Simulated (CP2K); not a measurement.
# C4H6S (SMILES CCC=C=S): MNDOD

What is the vertical singlet–triplet gap of C4H6S at MNDOD? 

Program for the calculation: CP2K 2026.2.

3 further runs of the same task are left out: 2 that didn't finish, 1 set aside as unsound or not needed.

### 1 The structure to begin with

C4H6S has 11 atoms, charge 0, and is taken as a singlet. SMILES: `CCC=C=S`. The shape is that of a GFN2-xTB optimisation. This is one conformer, not always the lowest.

Bond lengths: C1–C2 1.527 Å, C2–C3 1.508 Å, C3–C4 1.296 Å, C4–S5 1.559 Å, C1–H6 1.088 Å, C1–H7 1.087 Å, C1–H8 1.088 Å, C2–H9 1.093 Å, C2–H10 1.091 Å, C3–H11 1.081 Å. Some angles: C1–C2–C3 110.9°, C2–C3–C4 124.1°, C3–C4–S5 178.9°, C1–C2–H9 109.6°, C1–C2–H10 109.9°, C3–C2–H9 108.7°, C3–C2–H10 109.4°, C2–C1–H6 110.4°, C2–C1–H7 110.1°, C2–C1–H8 110.6°.

### 2 A single-point energy at MNDOD

molecule.pdb reads:

```
HETATM    1 C    MOL A   1      -0.713  -0.146   1.266  1.00  0.00           C
HETATM    2 C    MOL A   1       0.546   0.043   0.423  1.00  0.00           C
HETATM    3 C    MOL A   1       0.300  -0.362  -1.009  1.00  0.00           C
HETATM    4 C    MOL A   1       0.313   0.461  -2.010  1.00  0.00           C
HETATM    5 S    MOL A   1       0.349   1.468  -3.200  1.00  0.00           S
HETATM    6 H    MOL A   1      -1.521   0.475   0.886  1.00  0.00           H
HETATM    7 H    MOL A   1      -0.518   0.134   2.298  1.00  0.00           H
HETATM    8 H    MOL A   1      -1.037  -1.184   1.244  1.00  0.00           H
HETATM    9 H    MOL A   1       1.353  -0.573   0.827  1.00  0.00           H
HETATM   10 H    MOL A   1       0.862   1.087   0.455  1.00  0.00           H
HETATM   11 H    MOL A   1       0.066  -1.404  -1.179  1.00  0.00           H
END
```

gas.inp reads:

```
&FORCE_EVAL
 METHOD Quickstep
 &DFT
  CHARGE 0
  MULTIPLICITY 1
  # Quickstep
  &QS
   METHOD MNDOD
   EPS_DEFAULT 1.0E-10
   &SE
    &COULOMB
     CUTOFF [angstrom] 50
     RC_RANGE [angstrom] 0
    &END
    &EXCHANGE
     CUTOFF [angstrom] 50
     RC_RANGE [angstrom] 0
    &END
   &END
  &END
  # cluster boundary conditions
  &POISSON
   PERIODIC NONE
   POISSON_SOLVER ANALYTIC
  &END
  # SCF settings
  &SCF
   SCF_GUESS ATOMIC
   EPS_SCF 1.0E-07
   MAX_SCF 50
   &OT ON
    MINIMIZER CG
    PRECONDITIONER FULL_ALL
   &END
   &OUTER_SCF
    EPS_SCF 1.0E-07
    MAX_SCF 10
   &END
  &END
  # extra output
  &PRINT
   &MOMENTS
    PERIODIC F
    REFERENCE COM
    MAX_MOMENT 1
   &END
   &MO_CUBES
    NLUMO 3
    NHOMO -1
    WRITE_CUBE F
   &END
   &HIRSHFELD OFF
   &END
  &END
 &END
 &SUBSYS
  &CELL
   ABC [angstrom] 18.9 18.9 21.5
   PERIODIC NONE
  &END
  &TOPOLOGY
   COORD_FILE_NAME molecule.pdb
   COORD_FILE_FORMAT PDB
   CONN_FILE_FORMAT OFF
   &CENTER_COORDINATES
   &END
  &END
 &END
&END

&GLOBAL
 PROJECT gas
 RUN_TYPE ENERGY
 PRINT_LEVEL MEDIUM
&END
```

Launch:

```sh
$ OMP_NUM_THREADS=1 cp2k.psmp gas.inp > gas.out
```

The log of the run:

```text
CP2K| version string:                                       CP2K version 2026.2
[...]
 GLOBAL| Method name                                                        CP2K
[...]
 GLOBAL| Run type                                                         ENERGY
[...]
                             - Atoms:                                         11
[...]
                             - Spherical basis functions:                     31
[...]
 Number of electrons:                                                         28
[...]
     1 OT CG       0.15E+00    0.0     0.32218172       -21.7319700854 -2.17E+01
[...]
     9 OT CG       0.34E+00    0.0     0.00000003       -28.7858875788 -1.18E-12
  *** SCF run converged in     9 steps ***
  Core-core repulsion energy [eV]:                           1882.61664531094698
  Core Hamiltonian energy [eV]:                             -1206.11320015667366
  Two-electron integral energy [eV]:                        -2919.61456342491874
  Electronic energy [eV]:                                   -2665.92048186913325
  Total energy [eV]:                                         -783.30383655818616
  Atomic reference energy [eV]:                               785.19625926915114
  Heat of formation [kcal/mol]:                                43.64030790199224
[...]
 SE_DIPOLE| Moment [Debye]          0.05148732       0.40615629      -0.55502187
 SE_DIPOLE| Derivative [a.u.]       0.00000000       0.00000000       0.00000000
 *** WARNING in qs_scf_post_se.F:140 :: Printing of MO cube files not ***
 *** implemented for Semi-Empirical method.                           ***
 ENERGY| Total FORCE_EVAL ( QS ) energy [hartree]            -28.785887578792043
[...]
```

Run time: 0.68 s. Hardware: 1 thread of Arm Neoverse V2, shared host.

### 3 The triplet, same level

molecule.pdb is that of step 2.

qs.inp reads:

```
&force_eval
   method QS
   &dft
      multiplicity 3
      lsd T
      &qs
         method MNDOD
         eps_default 1.0E-10
         &se
            &coulomb
               cutoff [angstrom] 50
               rc_range [angstrom] 0
            &end coulomb
            &exchange
               cutoff [angstrom] 50
               rc_range [angstrom] 0
            &end exchange
         &end se
      &end qs
      &poisson
         periodic NONE
         poisson_solver ANALYTIC
      &end poisson
      &scf
         scf_guess ATOMIC
         eps_scf 1.0E-07
         max_scf 100
         &diagonalization
            algorithm STANDARD
         &end diagonalization
         &mixing
            method DIRECT_P_MIXING
            alpha 0.4
         &end mixing
      &end scf
      &print
         &moments
            periodic F
            reference COM
            max_moment 1
         &end moments
         &mo ON
            energies T
            occupation_numbers T
            ndigits 6
            &each
               qs_scf 0
            &end each
            add_last NUMERIC
         &end mo
         &hirshfeld OFF
         &end hirshfeld
      &end print
   &end dft
   &subsys
      &cell
         abc 18.9 18.9 21.5
         periodic NONE
      &end cell
      &topology
         coord_file_name molecule.pdb
         coord_file_format PDB
         conn_file_format OFF
         &center_coordinates
         &end center_coordinates
      &end topology
   &end subsys
&end force_eval

&global
   project_name qs
   run_type ENERGY
   print_level MEDIUM
&end global
```

Launch:

```sh
$ OMP_NUM_THREADS=1 cp2k.psmp qs.inp > qs.out
```

The log of the run:

```text
CP2K| version string:                                       CP2K version 2026.2
[...]
 GLOBAL| Method name                                                        CP2K
[...]
 GLOBAL| Run type                                                         ENERGY
[...]
                             - Atoms:                                         11
[...]
                             - Spherical basis functions:                     31
[...]
 Number of electrons:                                                         15
[...]
     1 P_Mix/Diag. 0.40E+00    0.0     0.44775627       -20.7980776646 -2.08E+01
[...]
    53 DIIS/Diag.  0.93E-07    0.0     0.00000010       -28.7589826905 -9.95E-14
  *** SCF run converged in    53 steps ***
  Core-core repulsion energy [eV]:                           1882.61664531094698
  Core Hamiltonian energy [eV]:                             -1202.14228991749633
  Two-electron integral energy [eV]:                        -2926.09214541788106
  Electronic energy [eV]:                                   -2665.18836262643663
  Total energy [eV]:                                         -782.57171731548988
  Atomic reference energy [eV]:                               785.19625926915114
  Heat of formation [kcal/mol]:                                60.52338005448696
[...]
 SE_DIPOLE| Moment [Debye]          0.00020848       0.16380544      -0.48539468
 SE_DIPOLE| Derivative [a.u.]       0.00000000       0.00000000       0.00000000
 ENERGY| Total FORCE_EVAL ( QS ) energy [hartree]            -28.758982690508681
[...]
```

It took 0.3 s on 1 thread of Arm Neoverse V2, shared host.

### 4 Outcome

At MNDOD:

```
                                        quantity          value
                           singlet: total energy   -28.78589 Eh
                          singlet: dipole moment         0.69 D
                      singlet: heat of formation  43.6 kcal/mol
                           triplet: total energy   -28.75898 Eh
                          triplet: dipole moment         0.51 D
     triplet: HOMO energy (highest over α and β)       -7.55 eV
                      triplet: heat of formation  60.5 kcal/mol
vertical energy of the triplet above the singlet       0.732 eV
```

At this shape the triplet lies 0.73 eV (70.6 kJ/mol) above the singlet.
